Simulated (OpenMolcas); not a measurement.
**LiH (SMILES [LiH]): levels of theory compared**

Wanted: a comparison of 6 runs (HF/def2-SVP, UHF/def2-SVP, M06-2X/def2-SVP, UB3LYP/def2-SVP, r2SCAN/def2-SVP, MP2/def2-SVP) of LiH. 

The calculation is run with OpenMolcas 26.06.

### 1 The structure to begin with

LiH: 2 atoms, total charge 0, spin state singlet. SMILES: `[LiH]`. The Li1–H2 distance was set to 2.393 Å, away from the relaxed value.

### 2 The energy at HF/def2-SVP (run 1)

job.inp

```
>>> EXPORT MOLCAS_PRINT=2

&GATEWAY
 BasLib = $CurrDir
 Coord
 2
 angstrom
 Li       0.000000       0.000000      -0.797800
 H        0.000000       0.000000       1.595700
 Basis = def2-SVP
 Group = NoSym

&SEWARD

&SCF
 Thresholds = 1e-10 1e-07 1e-07 1e-05
 PrOrbitals = 1 1
```

The basis set def2-SVP is read from a file made from the Basis Set Exchange's data (not shown).

Run with:

```sh
$ export MOLCAS_MEM=1860
$ pymolcas job.inp > job.log
```

Log:

```text
--- Start Module: gateway ---
[...]
--- Stop Module: gateway /rc=_RC_ALL_IS_WELL_ ---
--- Start Module: seward ---
[...]
      Basis functions           14
--- Stop Module: seward /rc=_RC_ALL_IS_WELL_ ---
--- Start Module: scf ---
[...]
       Convergence after   9 Iterations
[...]
::    Total SCF energy                                 -7.9426712823
[...]
      Total spin, S                                     0.0000000000
[...]
      Total electronic charge=    4.000000
      Total            charge=   -0.000000
[...]
      Dipole Moment (debye):
      Origin of the operator (angstrom)=    0.0000    0.0000   -0.4972
                   X= -3.8638E-16               Y= -1.3856E-17               Z= -7.7784E+00           Total=  7.7784E+00
      Quadrupole Moment (debye*angstrom):
[...]
--- Stop Module: scf /rc=_RC_ALL_IS_WELL_ ---
[...]
```

It took 1.5 s on 1 thread of Arm Neoverse V1, shared host; peak memory 0.37 GiB.

### 3 The energy at UHF/def2-SVP (run 2)

job.input

```
&GATEWAY
 BasLib=$CurrDir
 Coord
 2
 angstrom
 Li       0.000000       0.000000      -0.797800
 H        0.000000       0.000000       1.595700
 Basis=def2-SVP
 Group=NoSym

&SEWARD

&SCF
 UHF
 Thresholds=1e-10 1e-07 1e-07 1e-05
 Scramble=0.25
 PrOrbitals=1 1
```

The basis set def2-SVP is read from a file made from the Basis Set Exchange's data (not shown).

Run with:

```sh
$ export MOLCAS_MEM=1860
$ pymolcas job.input > job.log
```

Log:

```text
--- Start Module: gateway ---
[...]
--- Stop Module: gateway /rc=_RC_ALL_IS_WELL_ ---
--- Start Module: seward ---
[...]
      Basis functions           14
--- Stop Module: seward /rc=_RC_ALL_IS_WELL_ ---
--- Start Module: scf ---
[...]
       Convergence after  19 Iterations
[...]
::    Total SCF energy                                 -7.9441480063
[...]
      Total spin, S                                     0.2544874781
[...]
      Total electronic charge=    4.000000
      Total            charge=   -0.000000
[...]
      Dipole Moment (debye):
      Origin of the operator (angstrom)=    0.0000    0.0000   -0.4972
                   X=  1.5674E-07               Y=  4.1849E-08               Z= -5.8436E+00           Total=  5.8436E+00
      Quadrupole Moment (debye*angstrom):
[...]
--- Stop Module: scf /rc=_RC_ALL_IS_WELL_ ---
[...]
```

Wall time 1.8 s (1 thread of Arm Neoverse V1, shared host); peak memory 0.37 GiB.

Runs 3 to 5 aren't shown in full; the table further down has their settings and results.

### 4 A single-point energy at MP2/def2-SVP (run 6)

job.inp

```
>>> EXPORT MOLCAS_PRINT=2

&GATEWAY
 BASLIB
 $CurrDir
 COORD
 2
 angstrom
 Li       0.000000       0.000000      -0.797800
 H        0.000000       0.000000       1.595700
 BASIS
 def2-SVP
 GROUP
 NoSym

&SEWARD

&SCF
 THRESHOLDS
 1e-10 1e-07 1e-07 1e-05
 PRORBITALS
 1 1

&MBPT2
 FROZEN
 0
```

The basis set def2-SVP is read from a file made from the Basis Set Exchange's data (not shown).

Run with:

```sh
$ export MOLCAS_MEM=1860
$ pymolcas job.inp > job.log
```

Log:

```text
--- Start Module: gateway ---
[...]
--- Stop Module: gateway /rc=_RC_ALL_IS_WELL_ ---
[...]
      Basis functions           14
[...]
--- Start Module: scf ---
[...]
       Convergence after   9 Iterations
[...]
::    Total SCF energy                                 -7.9426712823
[...]
      Total spin, S                                     0.0000000000
[...]
      Total electronic charge=    4.000000
      Total            charge=   -0.000000
[...]
      Dipole Moment (debye):
      Origin of the operator (angstrom)=    0.0000    0.0000   -0.4972
                   X= -3.8638E-16               Y= -1.3856E-17               Z= -7.7784E+00           Total=  7.7784E+00
      Quadrupole Moment (debye*angstrom):
[...]
--- Stop Module: scf /rc=_RC_ALL_IS_WELL_ ---
--- Start Module: mbpt2 ---
[...]
WARNING!
Default frozen orbitals as non valence orbitals is overwritten by user input.
Default values:   1
[...]
       Reference weight ( Cref**2 )         =        0.98443
::    Total MBPT2 energy                               -7.9654642882
[...]
      Total MBPT2 calculations                           0.04      0.04
--- Stop Module: mbpt2 /rc=_RC_ALL_IS_WELL_ ---
[...]
```

Run time: 1.6 s. Hardware: 1 thread of Arm Neoverse V1, shared host; peak memory 0.37 GiB.

### 5 Overview of the runs

| run | level | scramble | integration grid | energy (Eh) | dipole moment (D) of the reference | HOMO energy (eV) | LUMO energy (eV) | wall time |
| --- | --- | --- | --- | --- | --- | --- | --- | --- |
| 1 | HF/def2-SVP | – | – | -7.942671 | 7.78 | -6.92 | -0.04 | 1.5 s |
| 2 | UHF/def2-SVP | 0.25 | – | -7.944148 | 5.84 | -5.91 | 0.15 | 1.8 s |
| 3 | M06-2X/def2-SVP | – | UltraFine | -8.025100 | 7.05 | -5.57 | -1.19 | 3.3 s |
| 4 | UB3LYP/def2-SVP | 0.25 | UltraFine | -8.044534 | 6.78 | -4.66 | -1.86 | 4.2 s |
| 5 | r2SCAN/def2-SVP | – | UltraFine | -8.026672 | 7.05 | -3.94 | -1.48 | 3.6 s |
| 6 | MP2/def2-SVP | – | – | -7.965464 | 7.78 | -6.92 | -0.04 | 1.6 s |

### 6 What came out

| quantity | value |
| --- | --- |
| run 6: total energy | -7.96546 Eh |
| run 6: dipole moment (mean-field density) | 7.78 D |
| run 6: HOMO energy (Hartree–Fock orbitals) | -6.92 eV |
| run 6: LUMO energy (Hartree–Fock orbitals) | -0.04 eV |
| run 6: HOMO–LUMO gap (Hartree–Fock orbitals) | 6.87 eV |
| run 6: correlation energy | -22.8 mEh |

Over runs 1, 2, 3, 4, 5 the dipole moment (its size) runs from 5.84 D (UHF/def2-SVP) to 7.78 D (HF/def2-SVP). Over runs 1, 2, 3, 4, 5 the HOMO–LUMO gap runs from 2.46 eV (r2SCAN/def2-SVP) to 6.87 eV (HF/def2-SVP). Exact exchange widens orbital gaps. Totals of different functionals can't be ranked against each other. Spin contamination of the reference: run 2 ⟨S²⟩ = 0.32. All runs together took 16 s, the longest 4.2 s.
